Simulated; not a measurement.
The input, for the program:

```yaml
crystal:
  periodic: [false, false, false]
  atoms:
    - {symbol: Cl, position_ang: [-0.015433, -0.009008, 1.880640]}
    - {symbol: Si, position_ang: [-0.016266, -0.025151, -0.140013]}
    - {symbol: N, position_ang: [0.031698, 0.034159, -1.740627]}
basis:
  gaussian: {orbitals: cc-pVDZ}
correlation: {active_space: {window: {electrons: 2, orbitals: 2}, places: [1, 2]}}
accuracy: high
```

```sh
$ dft run in.yaml --threads 1 --pin off --events-out ev --progress --plain --max-ram 2393MiB
```

Question: One thing in this input was set wrong on purpose, beside settings that are merely unusual. What is the gravest fault, and what does the program do?

Answer: Two definitions of the active space. How the run ends: refused.
```
Error: invalid value for `correlation.active_space`: name one of window, places and ras
```

Timing: the run behind this (3 atoms in its input) lasted 0.03 s of wall time on one thread of Intel Xeon at 2.5 GHz. The host was shared, so the time is rough. The program was a development build.
